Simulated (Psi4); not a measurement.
# B2PLYP/aug-cc-pVTZ (density fitting for correlation) run of HOF (hypofluorous acid)

What is the energy change on altering one bond length of HOF (hypofluorous acid) at B2PLYP/aug-cc-pVTZ (density fitting for correlation)? 

Program for the calculation: Psi4 1.11.

1 further run of the same task is left out (set aside as unsound or not needed).

## 1. The system as given

The species is HOF (3 atoms), meant as a singlet with charge 0. As SMILES, `OF`. The shape is that of a PBE0-D4/def2-TZVP optimisation.

Bond lengths: O1–F2 1.406 Å, O1–H3 0.969 Å. Angles: F2–O1–H3 99.1°.

## 2. A single-point energy at B2PLYP/aug-cc-pVTZ (density fitting for correlation)

input.json reads:

```json
{
 "schema_name": "qcschema_input",
 "schema_version": 1,
 "molecule": {
  "schema_name": "qcschema_molecule",
  "schema_version": 2,
  "symbols": ["O", "F", "H"],
  "geometry": [0.81369717, -0.39748499, 0.40880445, -0.41934912, 1.91735392, -0.02074919, -0.39436694, -1.51986893, -0.38805526],
  "molecular_charge": 0,
  "molecular_multiplicity": 1,
  "fix_symmetry": "c1"
 },
 "driver": "energy",
 "model": {
  "method": "b2plyp",
  "basis": "aug-cc-pVTZ"
 },
 "keywords": {
  "puream": true,
  "e_convergence": 1e-09,
  "d_convergence": 1e-08,
  "scf_type": "pk",
  "dft_radial_points": 99,
  "dft_spherical_points": 590,
  "num_frozen_docc": 2
 }
}
```

Command:

```console
$ psi4 --qcschema input.json -n 1 --memory 2200MB
```

stdout:

```text
[...]
  Running in c1 symmetry.
[...]
  Nuclear repulsion =   34.062701197293578
[...]
  Multiplicity = 1
[...]
  Nalpha       = 9
  Nbeta        = 9
[...]
    Number of basis functions: 115
[...]
   @RKS iter   1:  -175.31351168389205   -4.90898e-01   2.70393e-03 ADIIS/DIIS
[...]
   @RKS iter  11:  -175.34624521486833   -3.41061e-12   3.68727e-09 DIIS
[...]
    Orbital Energies [Eh]
    ---------------------
    Doubly Occupied:
       1A    -25.413042     2A    -19.852385     3A     -1.431691
       4A     -1.121430     5A     -0.664035     6A     -0.593911
       7A     -0.589949     8A     -0.484808     9A     -0.418061
[...]
  @RKS Final Energy:  -175.34624521486833
   => Energetics <=
    Nuclear Repulsion Energy =             34.0627011972935776
    One-Electron Energy =                -311.0307888725577072
    Two-Electron Energy =                 110.8683240245265438
    DFT Exchange-Correlation Energy =      -9.2464815641307201
    Empirical Dispersion Energy =           0.0000000000000000
    VV10 Nonlocal Energy =                  0.0000000000000000
    Total Energy =                       -175.3462452148683326
[...]
 Multipole Moments:
 ------------------------------------------------------------------------------------
     Multipole            Electronic (a.u.)      Nuclear  (a.u.)        Total (a.u.)
 ------------------------------------------------------------------------------------
 L = 1.  Multiply by 2.5417464519 to convert [e a0] to [Debye]
 Dipole X            :         -0.3425786           -0.0741923           -0.4167709
 Dipole Y            :          1.0548547           -1.7197104           -0.6648556
 Dipole Z            :          0.0000000           -0.0000000            0.0000000
 Magnitude           :                                                    0.7846853
[...]
```

The result, in JSON:

```text
{
 "driver": "energy",
 "model": {
  "method": "b2plyp",
  "basis": "aug-cc-pVTZ"
 },
 "success": true,
 "return_result": -175.51359714856994,
 "properties": {
  "calcinfo_nbasis": 115,
  "calcinfo_nmo": 115,
  "calcinfo_nalpha": 9,
  "calcinfo_nbeta": 9,
  "calcinfo_natom": 3,
  "nuclear_repulsion_energy": 34.06270119729358,
  "return_energy": -175.51359714856994,
  "scf_one_electron_energy": -311.0307888725577,
  "scf_two_electron_energy": 110.86832402452654,
  "scf_xc_energy": -9.24648156413072,
  "scf_dipole_moment": [-0.41677089903188297, -0.6648556368863103, 4.2349311000278675e-15],
  "scf_total_energy": -175.34624521486833,
  "scf_iterations": 11
 }
}
```

Wall time 11 s (1 thread of Intel Xeon Platinum 8488C (Sapphire Rapids), shared host); peak memory 0.75 GiB.

## 3. The distorted shape

input.in reads:

```
memory 2200 MB

molecule {
  0 1
  O      0.526465    -0.121265     0.279571
  F     -0.126035     1.103695     0.052261
  H     -0.208690    -0.804280    -0.205350
  units angstrom
  symmetry c1
  no_reorient
  no_com
}

set {
  reference            rks
  puream               true
  e_convergence        1e-09
  d_convergence        1e-08
  scf_type             pk
  dft_radial_points    99
  dft_spherical_points 590
  num_frozen_docc      2
}

energy('b2plyp/aug-cc-pVTZ')
```

Command:

```console
$ psi4 -n 1 input.in input.out
```

input.out:

```text
[...]
  Running in c1 symmetry.
[...]
  Nuclear repulsion =   33.360956473488514
[...]
  Multiplicity = 1
[...]
  Nalpha       = 9
  Nbeta        = 9
[...]
    Number of basis functions: 115
[...]
   @RKS iter   1:  -175.29545853984197   -5.41944e-01   2.62168e-03 DIIS/ADIIS
[...]
   @RKS iter  11:  -175.32950427003144   -3.80851e-12   3.00208e-09 DIIS
[...]
    Orbital Energies [Eh]
    ---------------------
    Doubly Occupied:
       1A    -25.408211     2A    -19.860147     3A     -1.423257
       4A     -1.091003     5A     -0.640054     6A     -0.588330
       7A     -0.585055     8A     -0.471334     9A     -0.411977
[...]
  @RKS Final Energy:  -175.32950427003144
   => Energetics <=
    Nuclear Repulsion Energy =             33.3609564734885140
    One-Electron Energy =                -309.7927552656781245
    Two-Electron Energy =                 110.3212119036497540
    DFT Exchange-Correlation Energy =      -9.2189173814915382
    Empirical Dispersion Energy =           0.0000000000000000
    VV10 Nonlocal Energy =                  0.0000000000000000
    Total Energy =                       -175.3295042700314070
[...]
 Multipole Moments:
 ------------------------------------------------------------------------------------
     Multipole            Electronic (a.u.)      Nuclear  (a.u.)        Total (a.u.)
 ------------------------------------------------------------------------------------
 L = 1.  Multiply by 2.5417464519 to convert [e a0] to [Debye]
 Dipole X            :         -5.7898423            5.4210857           -0.3687566
 Dipole Y            :        -16.1269378           15.4180014           -0.7089364
 Dipole Z            :         -5.0111436            4.7272765           -0.2838671
 Magnitude           :                                                    0.8480288
[...]
```

Run time: 11 s. Hardware: 1 thread of Intel Xeon Platinum 8488C (Sapphire Rapids), shared host; peak memory 0.74 GiB.

## 4. Summary of results

Level: B2PLYP/aug-cc-pVTZ (density fitting for correlation), 2 core orbitals frozen.

| quantity | value |
| --- | --- |
| first shape: total energy | -175.51360 Eh |
| first shape: HOMO energy (SCF part's orbitals) | -11.38 eV |
| first shape: LUMO energy (SCF part's orbitals) | 0.03 eV |
| first shape: HOMO–LUMO gap (SCF part's orbitals) | 11.40 eV |
| distorted shape: total energy | -175.49987 Eh |
| distorted shape: HOMO energy (SCF part's orbitals) | -11.21 eV |
| distorted shape: LUMO energy (SCF part's orbitals) | -0.24 eV |
| distorted shape: HOMO–LUMO gap (SCF part's orbitals) | 10.97 eV |
| energy change with the O1–H3 bond stretched from 0.969 to 1.115 Å | 0.373 eV |

What this shows: With the O1–H3 bond stretched from 0.969 to 1.115 Å the energy rises by 0.37 eV (36.0 kJ/mol). The first shape isn't relaxed at this level, so the change isn't measured from a minimum.
